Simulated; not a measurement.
bcc Zr (high-temperature phase) was calculated with PBE (plane waves, PAW).

Numerical settings: plane-wave cutoff 500 eV, scalar-relativistic PAW data made under PBE.

Computed at the level's own relaxed cell.

Problem. Give the computed equilibrium volume per atom and lattice constant a.

Solution. 
equilibrium volume per atom: 22.90 Å³/atom
lattice constant a: 3.578 Å

Note: symmetry holds this phase in the static calculation, where it need not be a minimum; held by symmetry at 0 K, a high-temperature phase can be a saddle point.

The result took roughly 40 core-seconds.
